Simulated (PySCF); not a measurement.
Planning a geometry optimisation on isobutyraldehyde (`CC(C)C=O`).

Method: PBE0-D3(BJ)/def2-TZVP geometry optimisation, gas phase (PySCF 2.14.0). Work: geometry optimisation from a GFN2-xTB start, density fitting. The input is one job of a driver script: a line of settings, then coordinates in Å.

Input:
```
{"job": {"xc": "PBE0", "basis": "def2-TZVP", "d3": "d3bj", "grid": 2, "kind": "geom"}, "charge": 0, "multiplicity": 1}
C      1.321733    -0.455913     0.046593
C      0.012226     0.191518    -0.404804
C     -1.174064    -0.738305    -0.140501
C     -0.200423     1.468738     0.362590
O     -0.342188     2.557862    -0.115363
H      1.481403    -1.386580    -0.492607
H      1.290041    -0.676627     1.111710
H      2.163461     0.204698    -0.147149
H      0.063857     0.428083    -1.471660
H     -1.039949    -1.672681    -0.680113
H     -2.102534    -0.277999    -0.469762
H     -1.254318    -0.960931     0.921606
H     -0.223633     1.318623     1.461732
```

Hardware: an AMD EPYC 9R45 with one thread, on a shared host. PySCF's memory limit was set to 1600 MB.

The basis has 203 functions.

Task: Estimate the wall time.

Result: About 22 s. The run took 4 energy-and-gradient evaluations and 30 SCF cycles, 5.5 s an evaluation on average.

Task: How much memory does it need at the peak?

Result: About 0.83 GiB. Peak memory is the resident size of the whole Python process, interpreter and libraries included.

Task: At this speed, how long would 5000 such jobs take on 8 cores, one job a core?

Result: 5000/8 gives 625 rounds of 22 s, about 3.8 h of wall time and 31 core-hours, if the jobs don't slow each other.

Other jobs ran on the host; a repeat could differ by tens of per cent or more.

The run converged: final energy -232.27758 Eh after 3 steps; dipole 2.92 D.
